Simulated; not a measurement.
Input for the program: R-CCSD(T)/aug-cc-pVDZ on CH3F (SMILES CF).

Input:
```yaml
crystal:
  periodic: [false, false, false]
  atoms:
    - {symbol: C, position_ang: [-0.22192692, 0.59235488, 3.13726726]}
    - {symbol: F, position_ang: [0.23630447, -0.58220240, 2.52229317]}
    - {symbol: H, position_ang: [-0.52768085, 1.28668896, 2.35637456]}
    - {symbol: H, position_ang: [-1.06378971, 0.33262320, 3.77808689]}
    - {symbol: H, position_ang: [0.59466944, 1.00731806, 3.72679793]}
basis:
  gaussian:
    orbitals: aug-cc-pVDZ
magnetization: {spin_polarized: false}
correlation: {method: ccsd_t, electrons: outside_noble_gas}
scf: {lower_state_search: off}
```

Program output:

```
WARN dft: RAYON_NUM_THREADS=1 ignored (pool sized by the plan → 1); use --threads N
Functional definition: HF
these checks for a lower state are left out or cut short: stability, starts, cluster_reference, orbital_swaps, neighbouring_geometries, increment
integrals: 0.05 GiB planned
698 factors; integrals over basis functions are off by at most 5.2e-4 eV
mean field: 0.11 GiB planned
mean field evaluation 1: about -3782.9933 eV, gradient 2.1e1 eV
mean field evaluation 2: about -3782.9936 eV, gradient 2.1e1 eV
mean field evaluation 4: about -3783.9228 eV, gradient 2.4e0 eV
mean field evaluation 8: about -3783.9372 eV, gradient 3.3e-5 eV
mean field -3783.93715513 eV, -139.0571256062 hartree, gradient 1.3e-6 eV, S^2 0.000000; 0 other end points of the search recorded, 0 dependent functions left out
2 core orbitals not correlated
reference -3783.93715513 eV, -139.0571256062 hartree; 7, 7 occupied and 64, 64 virtual orbitals, 698 factors
second order -9.79199620 eV of doubles, -0.00000000 eV of singles
coupled cluster: 0.17 GiB planned
cycle   1  -10.04964735 eV  change   -2.6e-1 eV  update   7.1e-2
cycle   2  -10.28618339 eV  change   -2.4e-1 eV  update   2.0e-2
cycle   3  -10.35050276 eV  change   -6.4e-2 eV  update   9.6e-3
cycle   4  -10.34812560 eV  change    2.4e-3 eV  update   1.6e-3
cycle   5  -10.34762042 eV  change    5.1e-4 eV  update   5.9e-4
cycle   6  -10.34789377 eV  change   -2.7e-4 eV  update   1.6e-4
cycle   7  -10.34789907 eV  change   -5.3e-6 eV  update   4.9e-5
cycle   8  -10.34788080 eV  change    1.8e-5 eV  update   1.6e-5
cycle   9  -10.34788316 eV  change   -2.4e-6 eV  update   5.1e-6
perturbative correction -0.25374327 eV, -0.0093248930 hartree
Total energy: -3794.53878155 eV, -139.4467281912 hartree
Checks for a lower state left out: stability, starts, cluster_reference, orbital_swaps, neighbouring_geometries, increment
```

The calculation finished and met its thresholds.

Cost: roughly 1.6 core-seconds.
